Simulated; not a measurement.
The gradient vanishes at this geometry of PH3.

```xyz
4

P      0.0000     0.0000     0.5942
H      1.1919     0.0000    -0.1980
H     -0.5960     1.0322    -0.1980
H     -0.5960    -1.0322    -0.1980
```
Charge 0, spin multiplicity 1.

### Question
A frequency calculation with PBE-D3(BJ)/def2-TZVP, restricted as run follows. What does it show?

### Answer
Minimum. Modes (cm⁻¹): 977, 1096, 1096, 2328, 2341, 2341. The finite-difference Hessian keeps the D3 coordination weights fixed.
